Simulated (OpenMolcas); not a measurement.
**C2H2F (SMILES C=[C]F): a chain of runs**

We compute a series of 12 runs (UHF/ANO-S-MB, CASSCF(5,4)/ANO-S-VDZ, CASPT2[IPEA 0.5](5,4)/ANO-S-VDZ, MRACPF(5,4)/ANO-S-VDZ, MC-PDFT[trevPBE](5,4)/ANO-S-VDZ, MC-PDFT[tPBE](5,4)/ANO-S-VDZ, CASPT2[IPEA 0.15](5,4)/ANO-S-VDZ, CASPT2(5,4)/ANO-S-VDZ, and more) of C2H2F. 

Program for the calculation: OpenMolcas 26.06.

1 further run of the same task is left out (it didn't finish).

### Step 1. The molecule

The species is C2H2F (5 atoms), meant as a doublet with charge 0. SMILES: `C=[C]F`. The shape is that of a PBE0-D4/def2-TZVP optimisation.

Bond lengths: C1–C2 1.309 Å, C2–F3 1.302 Å, C1–H4 1.087 Å, C1–H5 1.080 Å. Angles: C1–C2–F3 130.3°, C2–C1–H4 120.7°, C2–C1–H5 119.9°, H4–C1–H5 119.4°.

### Step 2. The energy at UHF/ANO-S-MB (run 1)

step1.inp reads:

```
>>> EXPORT MOLCAS_PRINT=2

&GATEWAY
 XBAS
 C.ANO-S-MB
 F.ANO-S-MB
 H.ANO-S-MB
 End of Basis
 ZMAT
 C1
 C2 1 1.309106
 F3 2 1.301645 1 130.34637
 H4 1 1.087222 2 120.70303 3 0.00708
 H5 1 1.080265 4 119.42151 2 -179.99666
 End of ZMAT

&SEWARD

&SCF
 UHF
 SPIN = 2
 PRORBITALS = 1 1
```

On the command line:

```
$ export MOLCAS_MEM=1860
$ pymolcas step1.inp > step1.log
```

Log:

```text
--- Start Module: gateway ---
[...]
--- Stop Module: gateway /rc=_RC_ALL_IS_WELL_ ---
--- Start Module: seward ---
[...]
      Basis functions           17
--- Stop Module: seward /rc=_RC_ALL_IS_WELL_ ---
--- Start Module: scf ---
[...]
       Convergence after  17 Iterations
[...]
::    Total SCF energy                               -175.9889844865
[...]
      Total spin, S                                     0.5954630913
[...]
      Total electronic charge=   23.000000
      Total            charge=   -0.000000
[...]
      Dipole Moment (debye):
      Origin of the operator (angstrom)=    0.4187   -0.0000    1.2327
                   X= -4.4568E-01               Y= -6.7896E-05               Z= -9.9325E-01           Total=  1.0887E+00
      Quadrupole Moment (debye*angstrom):
[...]
--- Stop Module: scf /rc=_RC_ALL_IS_WELL_ ---
[...]
```

Run time: 2.1 s. Hardware: 1 thread of Arm Neoverse V1, shared host; peak memory 0.37 GiB.

### Step 3. The excited states at CASSCF(5,4)/ANO-S-VDZ (RICD fitting, 5 states averaged) (run 2)

step2.inp reads:

```
* C2H2F CASSCF
>>> EXPORT MOLCAS_PRINT=2

&GATEWAY
  XBAS
  C.ANO-S-MB
  F.ANO-S-MB
  H.ANO-S-MB
  End of Basis
  ZMAT
  C1
  C2 1 1.309106
  F3 2 1.301645 1 130.34637
  H4 1 1.087222 2 120.70303 3 0.00708
  H5 1 1.080265 4 119.42151 2 -179.99666
  End of ZMAT

&SEWARD

&RASSCF
  FileOrb
  $CurrDir/step1.UnaOrb
  Alter
  1
  1 6 10
  Spin
  2
  Nactel
  5 0 0
  Inactive
  9
  Ras2
  4
  CIRoot
  5 5 1
  OrbListing
  Nothing
>>> COPY $Project.RunFile RUNFIL1
>>> COPY $Project.RasOrb INPORB

&GATEWAY
  XBAS
  C.ANO-S-VDZ
  F.ANO-S-VDZ
  H.ANO-S-VDZ
  End of Basis
  ZMAT
  C1
  C2 1 1.309106
  F3 2 1.301645 1 130.34637
  H4 1 1.087222 2 120.70303 3 0.00708
  H5 1 1.080265 4 119.42151 2 -179.99666
  End of ZMAT
  RICD

&SEWARD
>>> COPY $Project.RunFile RUNFIL2

&EXPBAS

&RASSCF
  FileOrb
  $Project.ExpOrb
  Spin
  2
  Nactel
  5 0 0
  Inactive
  9
  Ras2
  4
  CIRoot
  5 5 1
  OrbListing
  NoCore
  OrbAppear
  Compact
```

On the command line:

```
$ export MOLCAS_MEM=1860
$ pymolcas step2.inp > step2.log
```

Log:

```text
--- Start Module: gateway ---
[...]
--- Stop Module: gateway /rc=_RC_ALL_IS_WELL_ ---
[...]
      Basis functions           17
[...]
      Number of active orbitals                  4
[...]
      Spin quantum number                      0.5
[...]
      Active orbitals                            4
[...]
      Number of CSFs                            20
[...]
      Number of root(s) required                 5
[...]
      Convergence after 10 iterations
[...]
      Natural orbitals and occupation numbers for root  1
      sym 1:   1.999274   1.905366   1.000000   0.095360
      Natural orbitals and occupation numbers for root  2
      sym 1:   1.989295   1.027564   1.893440   0.089701
      Natural orbitals and occupation numbers for root  3
      sym 1:   1.999553   1.017063   1.000000   0.983384
[...]
::    RASSCF root number  1 Total energy:   -176.00459611
::    RASSCF root number  2 Total energy:   -175.87932766
[...]
      Basis functions           31
[...]
--- Start Module: expbas ---
[...]
--- Start Module: rasscf ---
[...]
      Convergence after 12 iterations
[...]
      Natural orbitals and occupation numbers for root  2
      sym 1:   1.994271   1.021725   1.915633   0.068371
      Natural orbitals and occupation numbers for root  3
      sym 1:   1.999623   1.018006   0.999999   0.982373
      Natural orbitals and occupation numbers for root  4
      sym 1:   1.997701   1.951863   0.091865   0.958571
      Natural orbitals and occupation numbers for root  5
      sym 1:   1.022554   1.861283   1.988439   0.127724
[...]
::    RASSCF root number  2 Total energy:   -176.09829591
::    RASSCF root number  3 Total energy:   -175.98232774
::    RASSCF root number  4 Total energy:   -175.95741771
::    RASSCF root number  5 Total energy:   -175.81726584
[...]
      Total electronic charge=   23.000000
      Total            charge=   -0.000000
[...]
```

Wall time 6.6 s (1 thread of Arm Neoverse V1, shared host); peak memory 0.37 GiB.

The roots found:

| excited state | energy (eV) |
| --- | --- |
| 1 | 3.047 |
| 2 | 6.203 |
| 3 | 6.881 |
| 4 | 10.694 |

Run 3 isn't shown in full; the table further down has it.

### Step 4. The distorted shape: the excited states at CASPT2[IPEA 0.5](5,4)/ANO-S-VDZ (RICD fitting, ipea shift 0.5 Eh, pt2 variant SS, 5 states averaged) (run 4)

step4.input reads:

```
>>> EXPORT MOLCAS_PRINT=2
&GATEWAY
COORD
5
angstrom
C        0.493328      -0.213756      -0.009406
C       -0.568781       0.363984       0.453567
F       -1.700063       0.645077      -0.130677
H        0.510000      -0.598910      -1.009520
H        1.352558      -0.290425       0.653648
BASIS=ANO-S-VDZ
GROUP=NoSym
RICD
&SEWARD
&RASSCF
FILEORB=$CurrDir/step2.RasOrb
SPIN=2
NACTEL=5 0 0
INACTIVE=9
RAS2=4
CIROOT=5 5 1
ORBLISTING=NoCore
ORBAPPEAR=Compact
&CASPT2
MULTISTATE=all
NOMULTISTATE
IPEA=0.5
```

On the command line:

```
$ export MOLCAS_MEM=1860
$ pymolcas step4.input > step4.log
```

Log:

```text
--- Start Module: gateway ---
[...]
      Basis functions           31
[...]
      Number of active orbitals                  4
[...]
      Spin quantum number                      0.5
[...]
      Active orbitals                            4
[...]
      Number of CSFs                            20
[...]
      Number of root(s) required                 5
[...]
      Convergence after 28 iterations
[...]
      Natural orbitals and occupation numbers for root  1
      sym 1:   1.997781   1.900217   1.002088   0.099913
      Natural orbitals and occupation numbers for root  2
      sym 1:   1.999497   1.025642   1.905555   0.069306
      Natural orbitals and occupation numbers for root  3
      sym 1:   1.991898   1.225563   0.789531   0.993008
      Natural orbitals and occupation numbers for root  4
      sym 1:   1.977264   1.933621   0.112181   0.976935
      Natural orbitals and occupation numbers for root  5
      sym 1:   1.114635   1.872185   1.864159   0.149020
      ************************************************************************************************************************
      *                                                    Final results                                                     *
[...]
::    RASSCF root number  1 Total energy:   -176.21585140
::    RASSCF root number  2 Total energy:   -176.09833849
[...]
      Dipole Moment (debye):
      Origin of the operator (angstrom)=   -0.6959    0.2924    0.0553
                   X=  3.9175E+00               Y= -2.4451E+00               Z= -2.3908E+00           Total=  5.2001E+00
      Quadrupole Moment (debye*angstrom):
[...]
::    CASPT2 Root  2     Total energy:   -176.33792128
::    CASPT2 Root  3     Total energy:   -176.21945228
::    CASPT2 Root  4     Total energy:   -176.21621913
::    CASPT2 Root  5     Total energy:   -176.12914860
[...]
```

It took 5.7 s on 1 thread of Arm Neoverse V1, shared host.

The roots found:

| excited state | energy (eV) |
| --- | --- |
| 1 | 3.395 |
| 2 | 6.619 |
| 3 | 6.707 |
| 4 | 9.076 |

Runs 5 to 11 aren't shown in full; the table further down has their settings and results.

### Step 5. The vertical excitations at CASPT2[IPEA 0](5,4)/ANO-S-VDZ (RICD fitting, ipea shift 0 Eh, pt2 variant MS, 5 states averaged, sigma2 shift 0.3) (run 12)

step12.inp reads:

```
&GATEWAY
 XBAS
 C.ANO-S-VDZ
 F.ANO-S-VDZ
 H.ANO-S-VDZ
 End of Basis
 ZMAT
 C1
 C2 1 1.309106
 F3 2 1.301645 1 130.34637
 H4 1 1.087222 2 120.70303 3 0.00708
 H5 1 1.080265 4 119.42151 2 -179.99666
 End of ZMAT
 RICD

&SEWARD

&RASSCF
 FileOrb=$CurrDir/step2.RasOrb
 Spin=2
 Nactel=5 0 0
 Inactive=9
 Ras2=4
 CIRoot=5 5 1
 OrbListing=NoCore
 OrbAppear=Compact

&CASPT2
 Multistate=all
 IPEA=0
 Sig2=0.3

&RASSI
 NrOfJobIphs=1 all
 IphNames
 JOBMIX
 EJob
```

On the command line:

```
$ export MOLCAS_MEM=1860
$ pymolcas step12.inp > step12.log
```

Log:

```text
[...]
      Basis functions           31
[...]
      Number of active orbitals                  4
[...]
      Spin quantum number                      0.5
[...]
      Active orbitals                            4
[...]
      Number of CSFs                            20
[...]
      Number of root(s) required                 5
[...]
      Convergence after  4 iterations
[...]
      printout of CI-coefficients larger than  0.05 for root  1
      energy=    -176.210273
      conf/sym  1111     Coeff  Weight
             1  22u0  -0.97007 0.94103
             4  2udu   0.11491 0.01320
            12  20u2  -0.20631 0.04256
[...]
      Natural orbitals and occupation numbers for root  1
      sym 1:   1.999602   1.897818   1.000000   0.102580
      Natural orbitals and occupation numbers for root  2
      sym 1:   1.994271   1.021725   1.915632   0.068372
      Natural orbitals and occupation numbers for root  3
      sym 1:   1.999623   1.018006   0.999999   0.982373
      Natural orbitals and occupation numbers for root  4
      sym 1:   1.997701   1.951862   0.091866   0.958571
      Natural orbitals and occupation numbers for root  5
      sym 1:   1.022554   1.861283   1.988439   0.127724
      ************************************************************************************************************************
      *                                                    Final results                                                     *
[...]
::    RASSCF root number  1 Total energy:   -176.21027284
::    RASSCF root number  2 Total energy:   -176.09829569
[...]
::    RASSI State    2     Total energy:    -176.35350353931858
::    RASSI State    3     Total energy:    -176.24289295895682
::    RASSI State    4     Total energy:    -176.22991289943462
::    RASSI State    5     Total energy:    -176.11329469661086
[...]
```

It took 3.9 s on 1 thread of Arm Neoverse V1, shared host.

The roots found:

| excited state | energy (eV) | strength |
| --- | --- | --- |
| 1 | 3.284 | 0.0020 |
| 2 | 6.294 | 0.0014 |
| 3 | 6.647 | 0.0188 |
| 4 | 9.821 | 0.0067 |

### Step 6. Overview of the runs

| run | level | integral approximation | task | partner | energy (Eh) | dipole moment (D) of the reference | wall time |
| --- | --- | --- | --- | --- | --- | --- | --- |
| 1 | UHF/ANO-S-MB | none | energy | base | -175.988984 | 1.09 | 2.1 s |
| 2 | CASSCF(5,4)/ANO-S-VDZ (RICD fitting, 5 states averaged) | RICD | excited | base | -176.210273 | 2.31 | 6.6 s |
| 3 | CASSCF(5,4)/ANO-S-VDZ (RICD fitting, root 5, 5 states averaged) | RICD | gradient | base | -175.817266 | – | 3.9 s |
| 4 | CASPT2[IPEA 0.5](5,4)/ANO-S-VDZ (RICD fitting, ipea shift 0.5 Eh, pt2 variant SS, 5 states averaged) | RICD | excited | rattled | -176.462679 | 1.97 | 5.7 s |
| 5 | MRACPF(5,4)/ANO-S-VDZ | none | excited | base | -176.484047 | 2.05 | 22 s |
| 6 | MC-PDFT[trevPBE](5,4)/ANO-S-VDZ (RICD fitting) | RICD | energy | C1–H4 2.17 Å | -176.929747 | 1.76 | 5.7 s |
| 7 | CASSCF(5,4)/ANO-S-VDZ (RICD fitting, root 2, 5 states averaged) | RICD | optimise | base | -176.158738 | – | 29 s |
| 8 | MC-PDFT[tPBE](5,4)/ANO-S-VDZ (RICD fitting) | RICD | gradient | base | -176.906699 | 2.03 | 4.8 s |
| 9 | CASSCF(5,4)/ANO-S-VDZ (RICD fitting) | RICD | optimise | base | -176.235663 | 2.49 | 17 s |
| 10 | CASPT2[IPEA 0.15](5,4)/ANO-S-VDZ (RICD fitting, PCM dimethylsulfoxide, ipea shift 0.15 Eh, pt2 variant MS, 5 states averaged, sigma2 shift 0.3) | RICD | excited | base | -176.472565 | 2.70 | 6.9 s |
| 11 | CASPT2(5,4)/ANO-S-VDZ (RICD fitting, ipea shift 0.25 Eh, pt2 variant RMS, 5 states averaged, sigma2 shift 0.3) | RICD | excited | base | -176.468456 | 2.31 | 3.6 s |
| 12 | CASPT2[IPEA 0](5,4)/ANO-S-VDZ (RICD fitting, ipea shift 0 Eh, pt2 variant MS, 5 states averaged, sigma2 shift 0.3) | RICD | excited | base | -176.474203 | 2.31 | 3.9 s |

### Step 7. Outcome

| quantity | value |
| --- | --- |
| run 12, CASPT2[IPEA 0](5,4)/ANO-S-VDZ: energy of the lowest of 5 roots | -176.47420 Eh |
| run 12, CASPT2[IPEA 0](5,4)/ANO-S-VDZ: dipole moment (CASSCF density) | 2.31 D |
| run 12, CASPT2[IPEA 0](5,4)/ANO-S-VDZ: lowest excitation energy within this active space | 3.28 eV |

In run 1 the basis is minimal, so the values are rough. Spin contamination of the reference: run 1 ⟨S²⟩ = 0.95. All runs together took 1.9 min, the longest 29 s.
